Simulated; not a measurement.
Compare A (`C=C(Cl)OC`) with its isomer B (`C=C(O)CCl`).

Calculated with an electronic-structure code (gas phase, PBE0-D4/def2-TZVP geometries, no zero-point term in ΔE). CBS: MP2 limit from def2 TZ/QZ plus the TZ coupled-cluster correction, frozen cores. DFT in def2-TZVPP. B3LYP here is the variant with VWN-RPA as its local correlation; programs differ in this. One conformer a species, not always the lowest.

Q: Which is lower in electronic energy at CCSD(T)/CBS, and by how much? (An estimate is asked.)

A: The calculation gave: B, by 13.2 kcal/mol.

Q: Give E(B) − E(A) in kcal/mol with B2PLYP, r2SCAN-D4, PBE0-D4, HF/def2-TZVPP, CCSD/def2-TZVPP, B3LYP, ωB97M-V. (Best estimate.)

A: The calculation gave: B2PLYP -12.1, r2SCAN-D4 -11.6, PBE0-D4 -12.5, HF/def2-TZVPP -13.2, CCSD/def2-TZVPP -13.1, B3LYP -11.5, ωB97M-V -12.5. None reverses the order clearly.

Largest T1 diagnostic: 0.011.

From PBE to PBE0 (25 % exact exchange), in def2-TZVPP and without D4, E(B) − E(A) moves by −1.2 kcal/mol.

Wall-clock times of runs on species here (10 atoms): PBE0-D4/def2-TZVPP single point (2 runs), 2.1 to 2.6 s each; PBE0-D4/def2-TZVP vibrational analysis, 2.6 min. They ran on 4 threads of Arm Neoverse V2 or virtual AMD Turin. The hosts were shared, so the times are rough. The program was a development build.
